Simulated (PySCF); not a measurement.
# H···CH4···H: magnetic exchange

Aim: compute the magnetic exchange of H···CH4···H.

Computed with PySCF 2.14.0 and routines of our own; the level stands in each step. Atoms count from 0.

### 1 The starting structure

7 atoms, charge 0, high-spin multiplicity 3; geometry from: GFN2-xTB fragments, placed rigidly.

The system (radical pair across a spacer): H···CH4···H. The radical centres are 5.31 Å apart, face to face; the spin sites are atom 0 (1 unpaired) and atom 1 (1 unpaired).

### 2 Magnetic exchange: CASSCF and SC-NEVPT2/def2-TZVP (2,2)

Job settings and geometry (Å):

```
{"job": {"kind": "cas", "basis": "def2-TZVP", "active": "magnetic", "zfs": true}, "charge": 0, "high_spin_multiplicity": 3, "spin_sites": [[[0], 1], [[1], 1]]}
H      0.000000    -0.000000    -2.653800
H      0.000000    -0.000000     2.653800
C      0.000000     0.000000     0.000000
H     -0.159000     0.949700     0.493800
H     -0.420100     0.036900    -0.996600
H     -0.482500    -0.786100     0.565900
H      1.061600    -0.200500    -0.063200
```

With the program's defaults for keys left out, this is: CASSCF and SC-NEVPT2/def2-TZVP spin states, gas phase.

On the command line:

```console
$ OMP_NUM_THREADS=1 python exch_run.py task.json out
```

This one command runs all jobs of the session in turn.

The program printed:

```text
start orbitals: natural orbitals of the high-spin HF determinant (converged)
active space: 2 electrons in 2 orbitals, 5 closed; orbitals optimised for multiplicities 3 1
macro   0  E = -41.2011344063  dE =  0.000e+00  |g| = 1.149e-02
macro   1  E = -41.2011710807  dE = -3.667e-05  |g| = 2.323e-03
macro   2  E = -41.2011732900  dE = -2.209e-06  |g| = 8.217e-04
macro   3  E = -41.2011734843  dE = -1.943e-07  |g| = 2.826e-04
macro   4  E = -41.2011735024  dE = -1.802e-08  |g| = 8.086e-05
CASSCF converged, mean energy = -41.2011735024
2S+1 = 3  root 0  E(CAS) = -41.20093593  E(NEVPT2) = -41.39035575  occupations 1.000 1.000
2S+1 = 1  root 0  E(CAS) = -41.20141107  E(NEVPT2) = -41.39092849  occupations 1.067 0.933
2S+1 = 1  root 1  E(CAS) = -40.67919418  E(NEVPT2) = -41.04417922  occupations 1.954 0.046
2S+1 = 1  root 2  E(CAS) = -40.67690584  E(NEVPT2) = -41.03680170  occupations 1.955 0.045
D(spin-spin) = -0.0212 cm-1, E/D = 0.001
D(spin-orbit) = 0.0000 cm-1, D(total) = -0.0212 cm-1, E/D = 0.001
```

It took 1.5 s on 1 thread of Intel Xeon Platinum 8259CL at 2.50GHz, shared host; peak memory 0.19 GiB.

In short:

| quantity | value |
| --- | --- |
| J (CASSCF) | -52 cm⁻¹ |
| J (NEVPT2) | -63 cm⁻¹ |
| low less high spin (NEVPT2) | -0.4 kcal/mol |
| diradical index y0 | 0.93 |
| zero-field D | -0.021 cm⁻¹ |

Mulliken spin populations of the high-spin state:

| atom | value (e) |
| --- | --- |
| H0 | 1.00 |
| H1 | 1.00 |
| C2 | 0.00 |
| H3 | 0.00 |
| H4 | -0.01 |
| H5 | 0.00 |
| H6 | 0.00 |

### 3 Magnetic exchange: HF/def2-TZVP

Job settings and geometry (Å):

```
{"job": {"kind": "bs", "xc": "HF", "basis": "def2-TZVP", "rks": true}, "charge": 0, "high_spin_multiplicity": 3, "spin_sites": [[[0], 1], [[1], 1]]}
H      0.000000    -0.000000    -2.653800
H      0.000000    -0.000000     2.653800
C      0.000000     0.000000     0.000000
H     -0.159000     0.949700     0.493800
H     -0.420100     0.036900    -0.996600
H     -0.482500    -0.786100     0.565900
H      1.061600    -0.200500    -0.063200
```

Method: HF/def2-TZVP high-spin, broken-symmetry and restricted single points, gas phase.

The program printed:

```text
high-spin state, multiplicity 3
final grid: 43440 points
cycle   1  E = -41.1634615693  dE = -4.254e-01  |g| = 1.642e-01  |ddm| = 1.071e+00
cycle   2  E = -41.1956266063  dE = -3.217e-02  |g| = 5.813e-02  |ddm| = 2.943e-01
cycle   3  E = -41.2011045884  dE = -5.478e-03  |g| = 1.186e-02  |ddm| = 1.522e-01
cycle   4  E = -41.2012776910  dE = -1.731e-04  |g| = 4.643e-03  |ddm| = 2.363e-02
cycle   5  E = -41.2013031582  dE = -2.547e-05  |g| = 1.365e-03  |ddm| = 8.453e-03
cycle   6  E = -41.2013067942  dE = -3.636e-06  |g| = 4.533e-04  |ddm| = 3.020e-03
cycle   7  E = -41.2013072016  dE = -4.075e-07  |g| = 1.757e-04  |ddm| = 1.145e-03
cycle   8  E = -41.2013072658  dE = -6.412e-08  |g| = 5.524e-05  |ddm| = 4.555e-04
cycle   9  E = -41.2013072718  dE = -6.012e-09  |g| = 1.832e-05  |ddm| = 1.717e-04
converged SCF energy = -41.2013072718

broken-symmetry state, M_S = 0, start: spins of the second site flipped
final grid: 43440 points
cycle   1  E = -41.2015020516  dE = -6.258e-04  |g| = 6.627e-03  |ddm| = 2.754e-02
cycle   2  E = -41.2015612791  dE = -5.923e-05  |g| = 3.513e-03  |ddm| = 8.043e-03
cycle   3  E = -41.2015844736  dE = -2.319e-05  |g| = 1.375e-03  |ddm| = 7.026e-03
cycle   4  E = -41.2015887554  dE = -4.282e-06  |g| = 2.659e-04  |ddm| = 4.288e-03
cycle   5  E = -41.2015888800  dE = -1.246e-07  |g| = 1.218e-04  |ddm| = 5.068e-04
cycle   6  E = -41.2015889039  dE = -2.397e-08  |g| = 5.644e-05  |ddm| = 2.037e-04
cycle   7  E = -41.2015889109  dE = -6.994e-09  |g| = 1.979e-05  |ddm| = 1.346e-04
converged SCF energy = -41.2015889109

<S^2> high spin = 2.0011, broken symmetry = 1.0002
E(HS) - E(BS) = 61.81 cm-1
J_noodleman = -61.81 cm-1
J_unprojected = -30.91 cm-1
J_yamaguchi = -61.76 cm-1

restricted closed-shell singlet
final grid: 43440 points
cycle   1  E = -40.8663431918  dE =  6.877e-02  |g| = 3.785e-01  |ddm| = 8.265e-01
cycle   2  E = -40.7206780604  dE =  1.457e-01  |g| = 5.212e-01  |ddm| = 1.288e+00
cycle   3  E = -40.9928704890  dE = -2.722e-01  |g| = 3.993e-02  |ddm| = 9.604e-01
cycle   4  E = -40.9945162185  dE = -1.646e-03  |g| = 3.575e-02  |ddm| = 1.519e-01
cycle   5  E = -40.9953760429  dE = -8.598e-04  |g| = 2.094e-02  |ddm| = 1.014e-01
cycle   6  E = -40.9956988439  dE = -3.228e-04  |g| = 2.907e-03  |ddm| = 3.916e-02
cycle   7  E = -40.9956950874  dE =  3.756e-06  |g| = 3.627e-03  |ddm| = 8.444e-03
cycle   8  E = -40.9957022618  dE = -7.174e-06  |g| = 1.390e-03  |ddm| = 3.322e-03
cycle   9  E = -40.9957035225  dE = -1.261e-06  |g| = 1.546e-04  |ddm| = 1.828e-03
cycle  10  E = -40.9957035384  dE = -1.586e-08  |g| = 8.739e-06  |ddm| = 2.283e-04
cycle  11  E = -40.9957035384  dE = -4.464e-11  |g| = 1.782e-06  |ddm| = 2.471e-05
converged SCF energy = -40.9957035384
```

Wall time 0.7 s (1 thread of Intel Xeon Platinum 8259CL at 2.50GHz, shared host); peak memory 0.2 GiB.

In short:

| quantity | value |
| --- | --- |
| J (Yamaguchi) | -62 cm⁻¹ |
| low less high spin, projected | -0.4 kcal/mol |
| closed shell less high spin (no spin gap: the broken-symmetry state lies far lower) | 129.0 kcal/mol |

### 4 Magnetic exchange: BHandHLYP/def2-TZVP

Job settings and geometry (Å):

```
{"job": {"kind": "bs", "xc": "BHandHLYP", "grid": 1, "basis": "def2-TZVP", "rks": true}, "charge": 0, "high_spin_multiplicity": 3, "spin_sites": [[[0], 1], [[1], 1]]}
H      0.000000    -0.000000    -2.653800
H      0.000000    -0.000000     2.653800
C      0.000000     0.000000     0.000000
H     -0.159000     0.949700     0.493800
H     -0.420100     0.036900    -0.996600
H     -0.482500    -0.786100     0.565900
H      1.061600    -0.200500    -0.063200
```

Method: BHandHLYP/def2-TZVP high-spin, broken-symmetry and restricted single points, gas phase.

The program printed:

```text
high-spin state, multiplicity 3
final grid: 20016 points
cycle   1  E = -41.4924344505  dE = -3.355e-03  |g| = 2.480e-02  |ddm| = 8.891e-02
cycle   2  E = -41.4925989011  dE = -1.645e-04  |g| = 1.897e-02  |ddm| = 2.569e-02
cycle   3  E = -41.4927749021  dE = -1.760e-04  |g| = 1.478e-03  |ddm| = 1.098e-02
cycle   4  E = -41.4927785163  dE = -3.614e-06  |g| = 3.008e-04  |ddm| = 3.053e-03
cycle   5  E = -41.4927787142  dE = -1.979e-07  |g| = 6.500e-05  |ddm| = 7.479e-04
cycle   6  E = -41.4927787215  dE = -7.302e-09  |g| = 2.198e-05  |ddm| = 1.248e-04
converged SCF energy = -41.4927787215

broken-symmetry state, M_S = 0, start: spins of the second site flipped
final grid: 20016 points
cycle   1  E = -41.4933110454  dE = -9.585e-04  |g| = 5.478e-03  |ddm| = 4.038e-02
cycle   2  E = -41.4933633367  dE = -5.229e-05  |g| = 2.291e-03  |ddm| = 1.046e-02
cycle   3  E = -41.4933727694  dE = -9.433e-06  |g| = 8.952e-04  |ddm| = 5.639e-03
cycle   4  E = -41.4933734682  dE = -6.988e-07  |g| = 3.843e-04  |ddm| = 1.161e-03
cycle   5  E = -41.4933736119  dE = -1.437e-07  |g| = 4.649e-05  |ddm| = 5.371e-04
cycle   6  E = -41.4933736157  dE = -3.776e-09  |g| = 1.548e-05  |ddm| = 8.822e-05
converged SCF energy = -41.4933736157

<S^2> high spin = 2.0012, broken symmetry = 0.9976
E(HS) - E(BS) = 130.56 cm-1
J_noodleman = -130.56 cm-1
J_unprojected = -65.28 cm-1
J_yamaguchi = -130.09 cm-1

restricted closed-shell singlet
final grid: 20016 points
cycle   1  E = -41.0580647385  dE =  2.646e-01  |g| = 4.904e-01  |ddm| = 1.026e+00
cycle   2  E = -40.8674269806  dE =  1.906e-01  |g| = 7.175e-01  |ddm| = 1.567e+00
cycle   3  E = -41.1034401176  dE = -2.360e-01  |g| = 4.018e-01  |ddm| = 7.810e-01
cycle   4  E = -41.1737829195  dE = -7.034e-02  |g| = 4.042e-01  |ddm| = 1.381e+00
cycle   5  E = -41.2051604488  dE = -3.138e-02  |g| = 4.123e-01  |ddm| = 1.118e-01
cycle   6  E = -41.1293072515  dE =  7.585e-02  |g| = 4.583e-01  |ddm| = 1.995e-01
cycle   7  E = -41.1545358086  dE = -2.523e-02  |g| = 4.414e-01  |ddm| = 7.617e-02
cycle   8  E = -41.2255959468  dE = -7.106e-02  |g| = 3.934e-01  |ddm| = 1.911e-01
cycle   9  E = -41.2257079329  dE = -1.120e-04  |g| = 3.929e-01  |ddm| = 2.576e-02
cycle  10  E = -41.1757163402  dE =  4.999e-02  |g| = 4.314e-01  |ddm| = 1.369e-01
cycle  11  E = -41.2751882540  dE = -9.947e-02  |g| = 3.509e-01  |ddm| = 2.614e-01
cycle  12  E = -41.3766249559  dE = -1.014e-01  |g| = 3.615e-02  |ddm| = 5.153e-01
cycle  13  E = -41.3765562703  dE =  6.869e-05  |g| = 3.906e-02  |ddm| = 9.167e-02
cycle  14  E = -41.3775083493  dE = -9.521e-04  |g| = 2.620e-03  |ddm| = 4.799e-02
cycle  15  E = -41.3775132376  dE = -4.888e-06  |g| = 3.508e-04  |ddm| = 3.765e-03
cycle  16  E = -41.3775133109  dE = -7.335e-08  |g| = 5.968e-05  |ddm| = 5.007e-04
cycle  17  E = -41.3775133126  dE = -1.742e-09  |g| = 3.197e-05  |ddm| = 1.224e-04
converged SCF energy = -41.3775133126
```

It took 3.7 s on 1 thread of Intel Xeon Platinum 8259CL at 2.50GHz, shared host; peak memory 0.23 GiB.

From this job:

| quantity | value |
| --- | --- |
| J (Yamaguchi) | -130 cm⁻¹ |
| low less high spin, projected | -0.7 kcal/mol |
| closed shell less high spin (no spin gap: the broken-symmetry state lies far lower) | 72.3 kcal/mol |

(Continued in part 2 of 2.)
